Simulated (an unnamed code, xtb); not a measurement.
Breaking the S1–H2 bond in H2S (SMILES S) (multiplicity 1 held, fragments rigid). Energies count from the point at 1.343 Å.
Geometry at that point (charge 0, multiplicity 1):
```xyz
3

S     -0.00037     0.10311     0.00000
H     -0.96731    -0.82833     0.00000
H      0.97319    -0.82142     0.00000
```

Restricted levels (R-, RO-) in cc, def2 and unpolarised 6-31G sets keep to the state of the molecule at rest. Active spaces are followed from a long bond inwards. Full CI gives the lowest state of the spin. Curves can end on different states.

Frozen-core correlation.

Run with the unnamed code with Gaussian orbitals; xtb for the GFN methods.  The GFN methods have no spin term and hold the electronic entropy of 300 K.

Energies in kcal/mol.

| R (Å) | GFN2-xTB | R-HF/6-31G | R-CCSD/6-31G | CASSCF(4,3)/6-31G | FCI/6-31G |
|---|---|---|---|---|---|
| 1.074 | 30.1 | 40.5 | 44.6 | 44.1 | 44.6 |
| 1.208 | 4.6 | 8.4 | 10.6 | 10.4 | 10.6 |
| 1.343 | 0.0 | 0.0 | 0.0 | 0.0 | 0.0 |
| 1.477 | 4.2 | 3.6 | 1.2 | 1.1 | 1.2 |
| 1.611 | 12.2 | 13.0 | 7.9 | 7.5 | 7.8 |
| 1.813 | 26.8 | 31.4 | 21.5 | 20.6 | 21.2 |
| 2.014 | 41.9 | 51.1 | 35.3 | 33.7 | 34.7 |
| 2.350 | 64.2 | 82.1 | 53.6 | 50.7 | 52.5 |
| 2.685 | 80.5 | 108.4 | 64.6 | 60.5 | 63.0 |
| 3.088 | 91.3 | 133.3 | 70.7 | 65.7 | 68.6 |
| 3.625 | 97.1 | 156.8 | 73.2 | 67.6 | 70.7 |
| 4.296 | 98.6 | 174.9 | 73.8 | 68.1 | 71.2 |

Doubts at one or more of the structures used: a restricted determinant that unrestricted orbitals would lower (R-HF/6-31G, R-CCSD/6-31G); other coupled-cluster roots lie near (R-CCSD/6-31G); active orbitals that take no part (CASSCF(4,3)/6-31G).
